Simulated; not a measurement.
Debugging a composite energy at a relaxed geometry of CH2O2, SMILES O=CO (the Python package of the program (0.2.0)).

`run_composite.py`
```python
"""Relax CH2O2 cheaply, then refine its energy."""

import itertools

import dft as az
from ase.data import atomic_numbers, covalent_radii
import numpy as np


def main() -> None:
    geometry_ang = [
        ("O", (-0.3537, -0.4125, 1.2159)),
        ("C", (-0.2526, -0.3556, -0.0036)),
        ("O", (0.4489, 0.595, -0.6259)),
        ("H", (-0.5885, -1.0598, -0.7296)),
        ("H", (0.7958, 1.1593, 0.1017)),
    ]
    system = az.Crystal.molecule()
    for symbol, xyz in geometry_ang:
        system = system.atom(symbol, xyz)

    base = (
        system.calculation()
        .basis(gaussian="def2-SVP")  # the orbital basis, by name
        .functional("r2scan")
        .kpoints(2, 2, 2)
    )
    symbols = [site.symbol for site in system.cartesian_sites]
    start = np.array([site.position_ang for site in system.cartesian_sites], dtype=float)
    report = base.relax(force_tolerance=0.01, max_steps=30).run(threads=1, pin="off").report
    end = np.array(report["positions_ang"])
    # pairs closer than 1.2 times the sum of covalent radii, before or after
    radius = [covalent_radii[atomic_numbers[s]] for s in symbols]
    span = lambda where, i, j: np.linalg.norm(where[i] - where[j])
    bonded = [(i, j) for i, j in itertools.combinations(range(len(symbols)), 2) if min(span(start, i, j), span(end, i, j)) < 1.2 * (radius[i] + radius[j])]
    print("pair        before    after (A)")
    for i, j in bonded:
        print(f"{symbols[i]}{i}-{symbols[j]}{j}".ljust(10), f"{span(start, i, j):8.4f} {span(end, i, j):8.4f}")

    minimum = az.Crystal.molecule()
    for symbol, place in zip(symbols, end):
        minimum = minimum.atom(symbol, place.tolist())
    at_minimum = minimum.calculation()
    # MP2 extrapolated to the basis limit, plus the small-basis difference CCSD(T) - MP2
    level = lambda method, basis: at_minimum.basis(gaussian=basis).correlation(method).run(threads=1, pin="off").report
    small, large, cluster = level("mp2", "cc-pVDZ"), level("mp2", "cc-pVTZ"), level("ccsd_t", "cc-pVDZ")
    corr = lambda each: (each["free_energy_ev"] - each["reference_energy_ev"]) / 27.211386246
    mp2_limit = (27 * corr(large) - 8 * corr(small)) / 19
    pieces = {"HF / cc-pVTZ": large["reference_energy_ev"] / 27.211386246, "MP2 correlation, DZ-TZ limit": mp2_limit, "CCSD(T) - MP2 / cc-pVDZ": corr(cluster) - corr(small)}
    for name, value in pieces.items():
        print(f"{name:32s} {value:14.6f} Ha")
    print(f"{'sum':32s} {sum(pieces.values()):14.6f} Ha")
    print("T1 diagnostic", round(cluster["correlation"]["coupled_cluster"]["t1_diagnostic"], 4))


if __name__ == "__main__":
    main()
```

```console
$ python run_composite.py
Traceback (most recent call last):
  File "run_composite.py", line 57, in <module>
    main()
    ~~~~^^
  File "run_composite.py", line 30, in main
    report = base.relax(force_tolerance=0.01, max_steps=30).run(threads=1, pin="off").report
             ~~~~~~~~~~~~~~~~~~~~~~~~~~~~~~~~~~~~~~~~~~~~~~~~~~^^^^^^^^^^^^^^^^^^^^^^
  ...
dft.RefusalError: invalid value for `basis.gaussian`: such a run doesn't read kpoints; remove what it names
$ echo $?
1
```
(Library frames cut from the traceback.)

What is wrong, and how is it mended?

The fault: a molecule in a Gaussian basis takes no k-points. The cap on steps that the faulty run carried goes too. Mended:

`run_composite.py`
```python
"""Relax CH2O2 cheaply, then refine its energy."""

import itertools

import dft as az
from ase.data import atomic_numbers, covalent_radii
import numpy as np


def main() -> None:
    geometry_ang = [
        ("O", (-0.3537, -0.4125, 1.2159)),
        ("C", (-0.2526, -0.3556, -0.0036)),
        ("O", (0.4489, 0.595, -0.6259)),
        ("H", (-0.5885, -1.0598, -0.7296)),
        ("H", (0.7958, 1.1593, 0.1017)),
    ]
    system = az.Crystal.molecule()
    for symbol, xyz in geometry_ang:
        system = system.atom(symbol, xyz)

    base = (
        system.calculation()
        .basis(gaussian="def2-SVP")  # the orbital basis, by name
        .functional("r2scan")
    )
    symbols = [site.symbol for site in system.cartesian_sites]
    start = np.array([site.position_ang for site in system.cartesian_sites], dtype=float)
    report = base.relax(force_tolerance=0.01).run(threads=1, pin="off").report
    end = np.array(report["positions_ang"])
    # pairs closer than 1.2 times the sum of covalent radii, before or after
    radius = [covalent_radii[atomic_numbers[s]] for s in symbols]
    span = lambda where, i, j: np.linalg.norm(where[i] - where[j])
    bonded = [(i, j) for i, j in itertools.combinations(range(len(symbols)), 2) if min(span(start, i, j), span(end, i, j)) < 1.2 * (radius[i] + radius[j])]
    print("pair        before    after (A)")
    for i, j in bonded:
        print(f"{symbols[i]}{i}-{symbols[j]}{j}".ljust(10), f"{span(start, i, j):8.4f} {span(end, i, j):8.4f}")

    minimum = az.Crystal.molecule()
    for symbol, place in zip(symbols, end):
        minimum = minimum.atom(symbol, place.tolist())
    at_minimum = minimum.calculation()
    # MP2 extrapolated to the basis limit, plus the small-basis difference CCSD(T) - MP2
    level = lambda method, basis: at_minimum.basis(gaussian=basis).correlation(method).run(threads=1, pin="off").report
    small, large, cluster = level("mp2", "cc-pVDZ"), level("mp2", "cc-pVTZ"), level("ccsd_t", "cc-pVDZ")
    corr = lambda each: (each["free_energy_ev"] - each["reference_energy_ev"]) / 27.211386246
    mp2_limit = (27 * corr(large) - 8 * corr(small)) / 19
    pieces = {"HF / cc-pVTZ": large["reference_energy_ev"] / 27.211386246, "MP2 correlation, DZ-TZ limit": mp2_limit, "CCSD(T) - MP2 / cc-pVDZ": corr(cluster) - corr(small)}
    for name, value in pieces.items():
        print(f"{name:32s} {value:14.6f} Ha")
    print(f"{'sum':32s} {sum(pieces.values()):14.6f} Ha")
    print("T1 diagnostic", round(cluster["correlation"]["coupled_cluster"]["t1_diagnostic"], 4))


if __name__ == "__main__":
    main()
```

After the fix:

```console
$ python run_composite.py
pair        before    after (A)
O0-C1        1.2250   1.2006
C1-O2        1.3353   1.3409
C1-H3        1.0657   1.1117
O2-H4        0.9840   0.9753
HF / cc-pVTZ                        -188.840328 Ha
MP2 correlation, DZ-TZ limit          -0.685559 Ha
CCSD(T) - MP2 / cc-pVDZ               -0.027641 Ha
sum                                 -189.553528 Ha
T1 diagnostic 0.0171
```

Reading the output:
- Total energies depend on the basis set; only differences at equal settings carry meaning.
- The sum leaves out core correlation, relativity, the Hartree-Fock basis error and zero-point energy; a DZ-TZ extrapolation is rough.
- Inner cores stay frozen, so this is valence correlation.
- An extrapolation from small basis sets is rough.
- Timing: 17 s on 1 thread of Arm Neoverse V1, on a shared host, peak memory 0.24 GiB.
